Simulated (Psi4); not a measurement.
# TPSSh/def2-TZVPP run of [BH4]− (SMILES [H][B-]([H])([H])[H])

Aim: the energy change on altering one bond length of [BH4]− at TPSSh/def2-TZVPP, from 2 runs. 

The results are computed with Psi4 1.11.

### Step 1. Starting point

[BH4]− has 5 atoms, charge -1, and is taken as a singlet. SMILES: `[H][B-]([H])([H])[H]`. Geometry: relaxed at GFN2-xTB.

Bond lengths: B1–H2 1.229 Å, B1–H3 1.229 Å, B1–H4 1.229 Å, B1–H5 1.229 Å. Angles: H2–B1–H3 109.5°, H2–B1–H4 109.5°, H2–B1–H5 109.5°, H3–B1–H4 109.5°, H3–B1–H5 109.5°, H4–B1–H5 109.5°.

### Step 2. Energy and gradient at TPSSh/def2-TZVPP

job.py

```python
import psi4

psi4.set_memory('1600 MB')
psi4.set_num_threads(1)
psi4.core.set_output_file('bh4.out', False)

molecule = psi4.geometry("""
-1 1
B      0.00000000    -0.00035905    -0.00009449
H      0.02244995    -0.03889056     2.32270017
H      2.18197227     0.02237436    -0.79521565
H     -1.11040307     1.90448489    -0.73238226
H     -1.09401915    -1.88760963    -0.79498888
units au
symmetry c1
""")

psi4.set_options({
    'basis': 'def2-TZVPP',
    'puream': True,
    'e_convergence': 1e-09,
    'd_convergence': 1e-08,
    'scf_type': 'pk',
    'dft_radial_points': 99,
    'dft_spherical_points': 590,
})

e_tot, wfn = psi4.gradient('tpssh', return_wfn=True)
print('gradient / Eh bohr^-1')
print(e_tot.np.round(6))
print(f'energy = {wfn.energy():.10f} Eh')
for k, v in sorted(psi4.core.scalar_variables().items()):
    print(f'{k:45s} {v:18.10f}')
```

Command:

```console
$ python job.py
```

bh4.out:

```text
[...]
  Running in c1 symmetry.
[...]
  Nuclear repulsion =   10.192673180337890
[...]
  Multiplicity = 1
[...]
  Nalpha       = 5
  Nbeta        = 5
[...]
    Number of basis functions: 87
[...]
   @RKS iter   1:   -26.98392754527561   -2.92103e-01   7.37871e-03 ADIIS/DIIS
[...]
   @RKS iter   9:   -27.27685908412018   -9.13047e-13   5.51417e-10 DIIS
[...]
    Orbital Energies [Eh]
    ---------------------
    Doubly Occupied:
       1A     -6.379246     2A     -0.238876     3A     -0.046156
       4A     -0.046095     5A     -0.046064
[...]
  @RKS Final Energy:   -27.27685908412018
   => Energetics <=
    Nuclear Repulsion Energy =             10.1926731803378896
    One-Electron Energy =                 -57.8519872590201558
    Two-Electron Energy =                  25.5805636633118390
    DFT Exchange-Correlation Energy =      -5.1981086687497546
    Empirical Dispersion Energy =           0.0000000000000000
    VV10 Nonlocal Energy =                  0.0000000000000000
    Total Energy =                        -27.2768590841201792
[...]
 Multipole Moments:
 ------------------------------------------------------------------------------------
     Multipole            Electronic (a.u.)      Nuclear  (a.u.)        Total (a.u.)
 ------------------------------------------------------------------------------------
 L = 1.  Multiply by 2.5417464519 to convert [e a0] to [Debye]
 Dipole X            :          0.0000324            0.0000000            0.0000324
 Dipole Y            :         -0.0015090            0.0007126           -0.0007964
 Dipole Z            :         -0.0006216            0.0001950           -0.0004266
 Magnitude           :                                                    0.0009041
[...]
  -Total Gradient:
     Atom            X                  Y                   Z
    ------   -----------------  -----------------  -----------------
       1        0.000008671696    -0.000223453082    -0.000118121660
       2       -0.000031254645     0.000045283133    -0.003198716328
       3       -0.003147280016    -0.000027327527     0.001136406595
       4        0.001532727706    -0.002618462972     0.000993030643
       5        0.001637180927     0.002823908149     0.001187454419
[...]
```

The script printed:

```text
gradient / Eh bohr^-1
[[ 9.000e-06 -2.230e-04 -1.180e-04]
 [-3.100e-05  4.500e-05 -3.199e-03]
 [-3.147e-03 -2.700e-05  1.136e-03]
 [ 1.533e-03 -2.618e-03  9.930e-04]
 [ 1.637e-03  2.824e-03  1.187e-03]]
energy = -27.2768590841 Eh
CURRENT ENERGY                                    -27.2768590841
CURRENT REFERENCE ENERGY                          -27.2768590841
DD SOLVATION ENERGY                                 0.0000000000
DFT FUNCTIONAL TOTAL ENERGY                       -27.2768590841
DFT TOTAL ENERGY                                  -27.2768590841
DFT VV10 ENERGY                                     0.0000000000
DFT XC ENERGY                                      -5.1981086687
GRID ELECTRONS ALPHA                                5.0000000123
GRID ELECTRONS BETA                                 5.0000000123
GRID ELECTRONS TOTAL                               10.0000000246
NUCLEAR REPULSION ENERGY                           10.1926731803
ONE-ELECTRON ENERGY                               -57.8519872590
PCM POLARIZATION ENERGY                             0.0000000000
PE ENERGY                                           0.0000000000
SCF ITERATION ENERGY                              -27.2768590841
SCF ITERATIONS                                      9.0000000000
SCF TOTAL ENERGY                                  -27.2768590841
TWO-ELECTRON ENERGY                                25.5805636633
XC GRID RADIAL POINTS                              99.0000000000
XC GRID SPHERICAL POINTS                          590.0000000000
XC GRID TOTAL POINTS                           281793.0000000000
```

Run time: 30 s. Hardware: 1 thread of Intel Xeon 6975P-C (Granite Rapids), shared host; peak memory 0.91 GiB.

### Step 3. The distorted shape, same level

bh4.xyz

```xyz
5
BH4
B      0.463146     0.798765     0.336463
H      0.475026     0.778375     1.565633
H      1.617796     0.810795    -0.084297
H     -0.124454     1.806765    -0.051047
H     -0.578930    -0.998880    -0.420690
```

bh4.py

```python
import psi4

psi4.set_memory('1600 MB')
psi4.set_num_threads(1)
psi4.set_output_file('run.log', False)

with open('bh4.xyz') as f:
    atoms = ''.join(f.readlines()[2:])
molecule = psi4.geometry('-1 1\n' + atoms + 'symmetry c1\nno_reorient\nno_com')

psi4.set_options({
    'basis': 'def2-TZVPP',
    'puream': True,
    'e_convergence': 1e-09,
    'd_convergence': 1e-08,
    'scf_type': 'pk',
    'dft_radial_points': 99,
    'dft_spherical_points': 590,
})

result, w = psi4.gradient("tpssh", molecule=molecule, return_wfn=True)
psi4.oeprop(w, "DIPOLE", "WIBERG_LOWDIN_INDICES", "QUADRUPOLE")
print('gradient / Eh bohr^-1')
print(result.np.round(6))
print(f'energy = {w.energy():.10f} Eh')
```

Command:

```console
$ python bh4.py
```

run.log:

```text
[...]
  Running in c1 symmetry.
[...]
  Nuclear repulsion =    8.998392953855452
[...]
  Multiplicity = 1
[...]
  Nalpha       = 5
  Nbeta        = 5
[...]
    Number of basis functions: 87
[...]
   @RKS iter   1:   -26.84337193725815   -2.73658e-01   7.60928e-03 ADIIS/DIIS
[...]
   @RKS iter  10:   -27.19884866625461   -2.10321e-12   6.01098e-10 DIIS
[...]
    Orbital Energies [Eh]
    ---------------------
    Doubly Occupied:
       1A     -6.472834     2A     -0.262970     3A     -0.089423
       4A     -0.089383     5A     -0.002691
[...]
  @RKS Final Energy:   -27.19884866625461
   => Energetics <=
    Nuclear Repulsion Energy =              8.9983929538554523
    One-Electron Energy =                 -55.0657419490588182
    Two-Electron Energy =                  23.9483906432327238
    DFT Exchange-Correlation Energy =      -5.0798903142839693
    Empirical Dispersion Energy =           0.0000000000000000
    VV10 Nonlocal Energy =                  0.0000000000000000
    Total Energy =                        -27.1988486662546123
[...]
  -Total Gradient:
     Atom            X                  Y                   Z
    ------   -----------------  -----------------  -----------------
       1       -0.000833437626    -0.001697185454    -0.000739361818
       2        0.006227635659     0.010702961322     0.005513781239
       3        0.007007895896     0.010748090312     0.004222899610
       4        0.005745067081     0.011547650487     0.004186555806
       5       -0.018147157188    -0.031301418942    -0.013183955416
[...]
 Multipole Moments:
 ------------------------------------------------------------------------------------
     Multipole            Electronic (a.u.)      Nuclear  (a.u.)        Total (a.u.)
 ------------------------------------------------------------------------------------
 L = 1.  Multiply by 2.5417464519 to convert [e a0] to [Debye]
 Dipole X            :         -7.1322704            7.0017528           -0.1305177
 Dipole Y            :        -12.3025733           12.0770129           -0.2255604
 Dipole Z            :         -5.1821009            5.0869802           -0.0951207
 Magnitude           :                                                    0.2774171
 L = 2.  Multiply by 1.3450342976 to convert [e a0^2] to [Debye ang]
 Quadrupole XX       :        -27.5819488           15.2344605          -12.3474883
 Quadrupole XY       :        -15.4346699           13.8721435           -1.5625264
[...]
```

Standard output:

```text
gradient / Eh bohr^-1
[[-0.000833 -0.001697 -0.000739]
 [ 0.006228  0.010703  0.005514]
 [ 0.007008  0.010748  0.004223]
 [ 0.005745  0.011548  0.004187]
 [-0.018147 -0.031301 -0.013184]]
energy = -27.1988486663 Eh
```

It took 24 s on 1 thread of Intel Xeon 6975P-C (Granite Rapids), shared host; peak memory 0.87 GiB.

### Step 4. Summary of results

Level: TPSSh/def2-TZVPP.

```
                                                              quantity         value
                                             first shape: total energy  -27.27686 Eh
                                              first shape: HOMO energy      -1.25 eV
                                              first shape: LUMO energy       6.62 eV
    first shape: HOMO–LUMO gap (to an unbound level, set by the basis)       7.87 eV
                                 first shape: largest force on an atom    0.179 eV/Å
                                         distorted shape: total energy  -27.19885 Eh
                                          distorted shape: HOMO energy      -0.07 eV
                                          distorted shape: LUMO energy       4.87 eV
distorted shape: HOMO–LUMO gap (to an unbound level, set by the basis)       4.94 eV
                             distorted shape: largest force on an atom    1.980 eV/Å
     energy change with the B1–H5 bond stretched from 1.229 to 2.211 Å      2.123 eV
```

With the B1–H5 bond stretched from 1.229 to 2.211 Å the energy rises by 2.12 eV (49 kcal/mol). The first shape isn't relaxed at this level, so the change isn't measured from a minimum.
